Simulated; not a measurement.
Born–Oppenheimer molecular dynamics of C$_{3}$H$_{4}$F (8 atoms, charge 0, multiplicity 2). It starts at the highest image of a converged band. Of that band: The profile has 2 maxima (images 2, 5) with wells between them (image 3): this band takes more than one step, which may be the mechanism or a detour left from its start path. Neighbouring images differ by up to 2.1 eV, so the band resolves the path poorly. A vibrational analysis at the climbing image gives one clearly imaginary mode, 1783i cm⁻¹: a first-order saddle point.

Theory: UKS LDA/STO-3G.

```json
{"ensemble": "NVE (velocity Verlet)", "time step": "0.5 fs", "steps asked": "200", "starting velocities drawn for": "100 K", "seed": "2652"}
```

Frames 2.5 fs apart, positions in Å.

Velocities at 20.0 fs (Å/ps):

```
C -5.15 11.22 -16.37
C 12.43 -1.50 2.94
C 3.86 -1.60 13.21
F -4.03 -6.02 0.09
H -16.41 18.34 -27.88
H 10.58 -3.02 27.07
H -33.10 -23.05 -9.72
H -17.96 24.59 11.42
```

```xyz
8
Properties=species:S:1:pos:R:3 time_fs=20.0 energy_less_start_eV=-0.721 T=1029
C 0.300 0.866 -1.038
C -0.544 0.072 -0.435
C 0.204 -0.541 0.840
F 0.359 -1.919 0.947
H 0.436 1.595 -1.851
H -1.630 -0.116 -0.558
H -0.415 -0.137 1.706
H 1.212 -0.126 0.968
8
Properties=species:S:1:pos:R:3 time_fs=22.5 energy_less_start_eV=-0.840 T=1183
C 0.287 0.895 -1.081
C -0.509 0.068 -0.426
C 0.209 -0.546 0.875
F 0.348 -1.934 0.947
H 0.385 1.633 -1.915
H -1.598 -0.124 -0.494
H -0.489 -0.201 1.683
H 1.189 -0.040 0.989
8
Properties=species:S:1:pos:R:3 time_fs=25.0 energy_less_start_eV=-0.800 T=1131
C 0.271 0.923 -1.126
C -0.466 0.065 -0.414
C 0.207 -0.553 0.908
F 0.337 -1.948 0.945
H 0.311 1.643 -1.956
H -1.558 -0.134 -0.449
H -0.547 -0.265 1.681
H 1.181 0.055 1.010
8
Properties=species:S:1:pos:R:3 time_fs=27.5 energy_less_start_eV=-0.745 T=1061
C 0.252 0.946 -1.167
C -0.416 0.067 -0.402
C 0.203 -0.557 0.937
F 0.327 -1.960 0.943
H 0.216 1.646 -2.000
H -1.510 -0.142 -0.432
H -0.583 -0.312 1.708
H 1.136 0.093 1.051
8
Properties=species:S:1:pos:R:3 time_fs=30.0 energy_less_start_eV=-0.754 T=1073
C 0.230 0.959 -1.199
C -0.363 0.074 -0.391
C 0.196 -0.560 0.961
F 0.319 -1.968 0.939
H 0.101 1.650 -2.059
H -1.452 -0.149 -0.449
H -0.587 -0.338 1.745
H 1.081 0.064 1.130
8
Properties=species:S:1:pos:R:3 time_fs=32.5 energy_less_start_eV=-0.796 T=1125
C 0.207 0.967 -1.224
C -0.312 0.085 -0.382
C 0.181 -0.564 0.979
F 0.312 -1.973 0.935
H -0.030 1.626 -2.101
H -1.392 -0.160 -0.495
H -0.573 -0.342 1.773
H 1.089 0.007 1.250
8
Properties=species:S:1:pos:R:3 time_fs=35.0 energy_less_start_eV=-0.745 T=1061
C 0.188 0.974 -1.247
C -0.267 0.098 -0.373
C 0.166 -0.569 0.993
F 0.307 -1.974 0.929
H -0.167 1.560 -2.110
H -1.334 -0.181 -0.558
H -0.574 -0.325 1.793
H 1.140 -0.071 1.383
8
Properties=species:S:1:pos:R:3 time_fs=37.5 energy_less_start_eV=-0.630 T=912
C 0.175 0.981 -1.264
C -0.231 0.110 -0.363
C 0.161 -0.573 1.008
F 0.301 -1.972 0.924
H -0.314 1.474 -2.115
H -1.275 -0.219 -0.619
H -0.605 -0.298 1.798
H 1.152 -0.184 1.477
8
Properties=species:S:1:pos:R:3 time_fs=40.0 energy_less_start_eV=-0.504 T=750
C 0.168 0.989 -1.277
C -0.204 0.119 -0.352
C 0.165 -0.576 1.025
F 0.295 -1.969 0.917
H -0.462 1.377 -2.128
H -1.210 -0.274 -0.660
H -0.648 -0.276 1.767
H 1.115 -0.291 1.514
8
Properties=species:S:1:pos:R:3 time_fs=42.5 energy_less_start_eV=-0.364 T=569
C 0.164 0.999 -1.288
C -0.185 0.123 -0.341
C 0.171 -0.578 1.041
F 0.286 -1.965 0.908
H -0.571 1.262 -2.117
H -1.142 -0.344 -0.673
H -0.684 -0.270 1.706
H 1.108 -0.330 1.536
8
Properties=species:S:1:pos:R:3 time_fs=45.0 energy_less_start_eV=-0.309 T=498
C 0.158 1.009 -1.296
C -0.169 0.124 -0.331
C 0.177 -0.580 1.052
F 0.274 -1.962 0.899
H -0.618 1.144 -2.082
H -1.082 -0.425 -0.664
H -0.715 -0.277 1.650
H 1.151 -0.282 1.566
8
Properties=species:S:1:pos:R:3 time_fs=47.5 energy_less_start_eV=-0.234 T=402
C 0.149 1.014 -1.295
C -0.153 0.122 -0.324
C 0.189 -0.579 1.059
F 0.261 -1.959 0.889
H -0.625 1.055 -2.071
H -1.029 -0.505 -0.645
H -0.742 -0.292 1.631
H 1.156 -0.192 1.575
```

Of the whole run (100 fs, mean temperature of the second half 792 K): The conserved energy stayed within 0.096 meV per atom of its start (net change -0.065 meV per atom), so the integration is sound. The system heated up, since it started high on the potential surface and ran downhill. A run of 0.1 ps of so small a system gives no equilibrium averages. Limits of this set-up: minimal basis.

Time of the run: 2.7 min on 1 thread of Arm Neoverse V2 (shared host), peak memory 0.083 GiB.
